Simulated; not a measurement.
Relaxation path of [acetaldehyde]+ (intended: bonds 1 C–C, 4 C–H, 1 C–O) (positions of C1 and O3 exchanged). Method: PBE0-D3(BJ)/def2-TZVP, unrestricted.

```xyz
7

C      1.6143    -0.8691     0.0575
C      0.8195     0.0107     0.2231
O     -0.6201    -0.0302    -0.1783
H     -0.8247     0.7891    -0.8651
H     -1.2427     0.1166     0.7024
H     -0.8616    -0.9789    -0.6497
H      1.1154     0.9618     0.7101
```
Charge +1, spin multiplicity 2.

Energy above the end point at the optimiser's evaluations (trial steps that it rejected included):

```json
[
 {"evaluation": "1", "kcal/mol": "139.40"},
 {"evaluation": "2", "kcal/mol": "117.07"},
 {"evaluation": "3", "kcal/mol": "80.70"},
 {"evaluation": "5", "kcal/mol": "44.72"},
 {"evaluation": "6", "kcal/mol": "40.18"},
 {"evaluation": "7", "kcal/mol": "37.55"},
 {"evaluation": "8", "kcal/mol": "34.32"},
 {"evaluation": "9", "kcal/mol": "30.45"},
 {"evaluation": "11", "kcal/mol": "24.63"},
 {"evaluation": "12", "kcal/mol": "22.91"},
 {"evaluation": "13", "kcal/mol": "22.33"},
 {"evaluation": "14", "kcal/mol": "21.01"},
 {"evaluation": "16", "kcal/mol": "13.98"},
 {"evaluation": "17", "kcal/mol": "10.52"},
 {"evaluation": "18", "kcal/mol": "6.15"},
 {"evaluation": "19", "kcal/mol": "2.32"},
 {"evaluation": "20", "kcal/mol": "0.38"},
 {"evaluation": "22", "kcal/mol": "0.00"},
 {"evaluation": "23", "kcal/mol": "0.00"},
 {"evaluation": "24", "kcal/mol": "0.00"}
]
```

Distances along the way (Å):

```json
[
 {"evaluation": "1", "O3–H6": "1.09", "C1–H4": "3.09", "C1–H5": "3.09", "C2–O3": "1.50"},
 {"evaluation": "5", "O3–H6": "0.99", "C1–H4": "3.72", "C1–H5": "3.72", "C2–O3": "2.59"},
 {"evaluation": "10", "O3–H6": "1.03", "C1–H4": "3.65", "C1–H5": "3.65", "C2–O3": "2.80"},
 {"evaluation": "14", "O3–H6": "1.06", "C1–H4": "3.16", "C1–H5": "3.16", "C2–O3": "3.21"},
 {"evaluation": "19", "O3–H6": "1.40", "C1–H4": "3.18", "C1–H5": "3.18", "C2–O3": "3.80"},
 {"evaluation": "24", "O3–H6": "1.55", "C1–H4": "3.35", "C1–H5": "3.35", "C2–O3": "3.94"}
]
```

Outcome: it ends as a complex of C2H2 + H2O (closest contact O3···H6 1.6 Å, total charge +1); minimum (C2v). Which piece holds the charge and spin is not read from the run. Another start of this set ends 54.3 kcal/mol lower at this level (the intended structure, bonds 1 C–C, 4 C–H, 1 C–O; Cs). <S²> = 0.75.
